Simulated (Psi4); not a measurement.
# Si2H6 (disilane) at r2SCAN/6-311+G(d,p) (sweep point 6)

What is the vertical electron affinity of Si2H6 (disilane) at r2SCAN/6-311+G** (sweep point 6)? 

The calculation is run with Psi4 1.11.

4 further runs of the same task are left out: 4 set aside as unsound or not needed.

## (1) The system as given

Si2H6: 8 atoms, total charge 0, spin state singlet. SMILES: `[SiH3][SiH3]`. Geometry: relaxed at PBE0-D4/def2-TZVP.

Bond lengths: Si1–Si2 2.338 Å, Si1–H3 1.488 Å, Si1–H4 1.488 Å, Si1–H5 1.488 Å, Si2–H6 1.488 Å, Si2–H7 1.488 Å, Si2–H8 1.488 Å. Some angles: Si1–Si2–H6 110.3°, Si1–Si2–H7 110.3°, Si1–Si2–H8 110.3°, Si2–Si1–H3 110.3°, Si2–Si1–H4 110.3°, Si2–Si1–H5 110.3°, H6–Si2–H7 108.7°, H6–Si2–H8 108.7°, H7–Si2–H8 108.7°, H3–Si1–H4 108.7°.

## (2) A single-point energy at r2SCAN/6-311+G(d,p) (sweep point 6)

job.dat

```
memory 1600 MB

molecule {
  Si    -0.64345175     0.92634375    -1.89898578
  Si     0.68691545    -0.95317786     1.87271859
  H      1.57584262     1.79183831    -3.39186942
  H     -2.10307620    -0.91443847    -3.44289203
  H     -2.28278916     3.14469324    -1.35663438
  H      2.15239806     0.88552566     3.41341230
  H      2.32077265    -3.17568475     1.33036719
  H     -1.53256789    -1.81262530     3.36862579
  units bohr
  symmetry c1
}

set {
  puream               true
  scf_type             pk
  dft_radial_points    99
  dft_spherical_points 590
}

e_tot, wfn = energy("r2scan/6-311+G**", return_wfn=True)
```

Command:

```bash
$ psi4 -i job.dat -o job.out -n 1
```

job.out:

```text
[...]
  Running in c1 symmetry.
[...]
  Nuclear repulsion =   90.773081169321117
[...]
  Multiplicity = 1
[...]
  Nalpha       = 17
  Nbeta        = 17
[...]
    Number of basis functions: 96
[...]
   @RKS iter   1:  -582.42808525902183   -3.87610e-01   5.22023e-03 ADIIS/DIIS
[...]
   @RKS iter   6:  -582.52498259927665   -1.52635e-07   7.67152e-07 DIIS
[...]
    Orbital Energies [Eh]
    ---------------------
    Doubly Occupied:
       1A    -65.809956     2A    -65.809953     3A     -5.198338
       4A     -5.198287     5A     -3.540192     6A     -3.539646
       7A     -3.539646     8A     -3.539592     9A     -3.539592
      10A     -3.539546    11A     -0.537816    12A     -0.475683
      13A     -0.340659    14A     -0.340653    15A     -0.316078
      16A     -0.316071    17A     -0.278393
[...]
  @RKS Final Energy:  -582.52498259927665
   => Energetics <=
    Nuclear Repulsion Energy =             90.7730811693211166
    One-Electron Energy =                -986.8268623341755301
    Two-Electron Energy =                 357.5133008317110352
    DFT Exchange-Correlation Energy =     -43.9845022661333331
    Empirical Dispersion Energy =           0.0000000000000000
    VV10 Nonlocal Energy =                  0.0000000000000000
    Total Energy =                       -582.5249825992766546
[...]
 Multipole Moments:
 ------------------------------------------------------------------------------------
     Multipole            Electronic (a.u.)      Nuclear  (a.u.)        Total (a.u.)
 ------------------------------------------------------------------------------------
 L = 1.  Multiply by 2.5417464519 to convert [e a0] to [Debye]
 Dipole X            :         -0.0001243            0.0000845           -0.0000398
 Dipole Y            :          0.0001274           -0.0000845            0.0000429
 Dipole Z            :          0.0001319           -0.0000845            0.0000474
 Magnitude           :                                                    0.0000753
[...]
```

Run time: 15 s. Hardware: 1 thread of Intel Xeon 6975P-C (Granite Rapids), shared host; peak memory 0.87 GiB.

## (3) The doublet anion, same level

input.inp

```
memory 1600 mb

molecule mol {
  -1 2
  Si    -0.64345175     0.92634375    -1.89898578
  Si     0.68691545    -0.95317786     1.87271859
  H      1.57584262     1.79183831    -3.39186942
  H     -2.10307620    -0.91443847    -3.44289203
  H     -2.28278916     3.14469324    -1.35663438
  H      2.15239806     0.88552566     3.41341230
  H      2.32077265    -3.17568475     1.33036719
  H     -1.53256789    -1.81262530     3.36862579
  units bohr
  symmetry c1
}

set basis 6-311+G**
set reference uks
set puream true
set scf_type pk
set dft_radial_points 99
set dft_spherical_points 590
set maxiter 100

energy("r2scan")
```

Command:

```bash
$ psi4 input.inp input.out -n 1
```

input.out:

```text
[...]
  Running in c1 symmetry.
[...]
  Nuclear repulsion =   90.773081169321117
[...]
  Multiplicity = 2
[...]
  Nalpha       = 18
  Nbeta        = 17
[...]
    Number of basis functions: 96
[...]
   @UKS iter   1:  -582.24511316828216   -2.04638e-01   6.26916e-03 DIIS/ADIIS
[...]
   @UKS iter  10:  -582.49091002388616   -9.78696e-09   2.53385e-07 DIIS
[...]
   @S^2 Observed:                7.506597400E-01
[...]
    Orbital Energies [Eh]
    ---------------------
    Alpha Occupied:
       1A    -65.670053     2A    -65.670050     3A     -5.058848
       4A     -5.058797     5A     -3.400820     6A     -3.400211
       7A     -3.400211     8A     -3.400168     9A     -3.400156
      10A     -3.400156    11A     -0.403887    12A     -0.340705
      13A     -0.208120    14A     -0.208114    15A     -0.183060
      16A     -0.183054    17A     -0.142308    18A      0.078489
    Alpha Virtual:
      19A      0.097615    20A      0.123232    21A      0.123238
      22A      0.125048    23A      0.138551    24A      0.138559
      25A      0.145083    26A      0.145088    27A      0.162721
[...]
  @UKS Final Energy:  -582.49091002388616
   => Energetics <=
    Nuclear Repulsion Energy =             90.7730811693211166
    One-Electron Energy =                -991.4526559403936972
    Two-Electron Energy =                 362.2775407042646520
    DFT Exchange-Correlation Energy =     -44.0888759570782511
    Empirical Dispersion Energy =           0.0000000000000000
    VV10 Nonlocal Energy =                  0.0000000000000000
    Total Energy =                       -582.4909100238861583
[...]
 Multipole Moments:
 ------------------------------------------------------------------------------------
     Multipole            Electronic (a.u.)      Nuclear  (a.u.)        Total (a.u.)
 ------------------------------------------------------------------------------------
 L = 1.  Multiply by 2.5417464519 to convert [e a0] to [Debye]
 Dipole X            :         -0.0001120            0.0000845           -0.0000275
 Dipole Y            :          0.0000954           -0.0000845            0.0000109
 Dipole Z            :          0.0000944           -0.0000845            0.0000099
 Magnitude           :                                                    0.0000312
[...]
```

It took 32 s on 1 thread of Intel Xeon 6975P-C (Granite Rapids), shared host; peak memory 0.87 GiB.

## (4) Outcome

Level: r2SCAN/6-311+G** (sweep point 6).

| quantity | value |
| --- | --- |
| singlet Si2H6: total energy | -582.52498 Eh |
| singlet Si2H6: dipole moment | 0.00 D |
| singlet Si2H6: HOMO energy | -7.58 eV |
| singlet Si2H6: LUMO energy | -0.10 eV |
| singlet Si2H6: HOMO–LUMO gap | 7.48 eV |
| doublet anion: total energy | -582.49091 Eh |
| doublet anion: HOMO energy (highest over α and β) | 2.14 eV |
| doublet anion: LUMO energy (lowest over α and β) | 2.66 eV |
| doublet anion: ⟨S²⟩ | 0.751 |
| vertical electron affinity (to the doublet anion) | -0.927 eV |

**Reading.** The anion lies 0.93 eV (21.4 kcal/mol) above the neutral: the electron isn't bound at this level, and such a value depends on the basis. The HOMO (doublet anion) lies at positive energy, 2.14 eV, as semi-local functionals often give for anions; only total energies tell whether the electron is bound.
